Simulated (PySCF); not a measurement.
Ground-state electric properties of a mixed set of molecules.

All values: B3LYP/def2-SVPD (PySCF) at PBE0-D3(BJ)/def2-SVP geometries, gas phase, one conformer each. Core orbitals are frozen in the response; Δα² is half the sum of the squared differences of the principal polarisabilities.

Question: Rank by HOMO–LUMO gap, highest first.
A. `[H]/N=C/[C@]12C[C@H]1C2`
B. `[C@H]12C[C@@]2(C1)N=C`
C. `C/C=C\CC#N`

Answer: C (7.10 eV), A (6.19 eV), B (5.72 eV).

Question: Rank by vertical ionisation energy (ΔSCF), highest first.
A. `C=C(C)CC#N`
B. `C=N[C@]12C[C@H]1C2`
C. `C/C=C\CC#N`
D. `[H]/N=C/[C@]12C[C@H]1C2`

Answer: A (10.00 eV), C (9.87 eV), D (8.98 eV), B (8.68 eV).

Question: Rank by polarisability anisotropy Δα, lowest first.
A. `[CH2:1]=[C:2]([CH3:3])[CH2:4][C:5]#[N:6]` with C1–C2–C4–C5 121° (methallyl cyanide)
B. `[CH3:1]/[CH:2]=[CH:3]/[CH2:4][C:5]#[N:6]` with C2–C3–C4–C5 -121°
C. `[H]/[N:2]=[CH:3]/[C@:4]12[CH2:5][C@H:6]1[CH2:7]2` with N2–C3–C4–C5 176°
D. `[CH3:1]/[CH:2]=[CH:3]\[CH2:4][C:5]#[N:6]` with C2–C3–C4–C5 -122°

Answer: A (3.78 Å³), C (4.16 Å³), D (5.01 Å³), B (5.28 Å³).

All values together:

```
                 SMILES  formula  μ (D)  HOMO (eV)  LUMO (eV)  α (Å³)  Δα (Å³)  electrons  α per electron (Å³)  ΔSCF removal energy (eV)
             C/C=C/CC#N    C5H7N   4.40      -7.55      -0.48    9.87     5.28         44                0.224                      9.86
             C=C(C)CC#N    C5H7N   3.83      -7.64      -0.60    9.63     3.78         44                0.219                     10.00
     C=N[C@]12C[C@H]1C2    C5H7N   1.27      -6.54      -0.81   10.02     4.90         44                0.228                      8.68
             C/C=C\CC#N    C5H7N   4.42      -7.54      -0.44    9.78     5.01         44                0.222                      9.87
[H]/N=C/[C@]12C[C@H]1C2    C5H7N   2.16      -6.84      -0.64    9.78     4.16         44                0.222                      8.98
```

Conformers: `[CH3:1]/[CH:2]=[CH:3]/[CH2:4][C:5]#[N:6]` with C2–C3–C4–C5 -121°; `[CH2:1]=[C:2]([CH3:3])[CH2:4][C:5]#[N:6]` with C1–C2–C4–C5 121°; `[CH2:1]=[N:2][C@:3]12[CH2:4][C@H:5]1[CH2:6]2` with C1–N2–C3–C4 -169°; `[CH3:1]/[CH:2]=[CH:3]\[CH2:4][C:5]#[N:6]` with C2–C3–C4–C5 -122°; `[H]/[N:2]=[CH:3]/[C@:4]12[CH2:5][C@H:6]1[CH2:7]2` with N2–C3–C4–C5 176°.

By how much does the ΔSCF value exceed −ε(HOMO) over the species that have both?

By 2.14 to 2.37 eV, 2.26 eV on average, over 5 species.

Time and hardware: 5 timed runs behind this (TDDFT B3LYP/def2-SVPD; inputs of 13 atoms) took 47 to 79 s of wall time each (median 52 s), on one thread of Arm Neoverse N1 or Intel Xeon Platinum 8488C (where recorded). Some hosts were shared with other jobs.
